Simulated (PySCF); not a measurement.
Geometries of 3 isomers of C4H5F, from PBE0-D3(BJ)/def2-SVP geometry optimisation, gas phase (PySCF 2.14.0). One conformer each, no zero-point energy, no frequencies.

**Question.** Which is lowest in electronic energy at this level?
A.
```xyz
10
angstrom
F      1.600   -0.594   -1.138
C      0.648   -0.040   -0.383
C      0.472   -0.094    1.082
C     -0.626   -0.520    0.140
C     -0.584    0.659   -0.800
H      1.001   -0.907    1.591
H      0.373    0.829    1.675
H     -1.169   -1.460    0.067
H     -0.811    1.674   -0.437
H     -0.918    0.457   -1.824
```
B.
```xyz
10
angstrom
F     -1.847    0.801    0.504
C     -0.851    0.366   -0.328
C      0.520    0.950   -0.120
C      1.076   -0.254    0.081
C     -0.229   -1.012    0.025
H     -1.225    0.432   -1.366
H      0.905    1.970   -0.182
H      2.110   -0.591    0.199
H     -0.326   -1.812   -0.727
H     -0.593   -1.381    0.997
```
C.
```xyz
10
angstrom
C      2.022    0.408   -0.011
C      0.818   -0.087   -0.133
C     -0.394   -0.567   -0.254
C     -1.615    0.115    0.280
F     -2.325   -0.735    1.092
H      2.435    1.095   -0.757
H      2.656    0.145    0.842
H     -0.550   -1.513   -0.789
H     -2.277    0.417   -0.551
H     -1.338    1.016    0.851
```

**Answer.** B. That is `F[C@H]1C=CC1`, 9.3 kcal/mol below the next.

```csv
SMILES,atoms numbered as above,E (Eh),relative (kcal/mol),relative (kJ/mol),dipole (D)
F[C@H]1C=CC1,[F:1][C@H:2]1[CH:3]=[CH:4][CH2:5]1,-254.74490,0.0,0.0,1.78
C=C=CCF,[CH2:1]=[C:2]=[CH:3][CH2:4][F:5],-254.73005,9.3,39.0,1.81
F[C@]12C[C@H]1C2,[F:1][C@:2]12[CH2:3][C@H:4]1[CH2:5]2,-254.72025,15.5,64.7,1.06
```

As drawn, the lowest has a four-membered ring and a C=C bond outside aromatic rings, which the highest lacks; the highest has a three-membered ring, which the lowest lacks.

Time and hardware: 3 timed runs behind this (PBE0-D3(BJ)/def2-SVP geometry optimisation; inputs of 10 atoms) took 8.3 to 21 s of wall time each, on one thread (processor not recorded).
